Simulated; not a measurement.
Basis-set extrapolation for C5H10 (`C[C@H]1C[C@@H]1C`) (PBE0-D4/def2-TZVP geometry, frozen core). Multiplicity 1, RHF reference.

|  | def2-TZVPP | def2-QZVPP |
| --- | --- | --- |
| HF | -195.205806 | -195.214942 |
| MP2 correlation | -0.865336 | -0.918440 |
| CCSD(T) correlation | -0.952456 | not run |

Energies in hartree. Use E(X) = E(∞) + A·exp(−7.88·√X) for Hartree–Fock and E(X) = E(∞) + B·X^(−2.97) for correlation, with X = 3 and 4, and add CCSD(T) minus MP2 of the smaller set to the MP2 limit.

Task: What is the CCSD(T) energy at the basis-set limit?

Result: HF limit: -195.214942 + (-0.009136) × 0.13774 = -195.21620. MP2 limit: -0.918440 + (-0.053104) × 0.74074 = -0.95778. Higher-order term: -0.952456 − (-0.865336) = -0.08712. Total: -196.26110 hartree, 2.80 eV below CCSD(T)/def2-TZVPP.

Wall-clock times of runs on this molecule (15 atoms): PBE0-D4/def2-TZVPP single point, 5.5 s; CCSD(T)/def2-TZVPP single point, 20 min. They ran on 4 threads of Arm Neoverse N1. The hosts were shared, so the times are rough. The program was a development build.
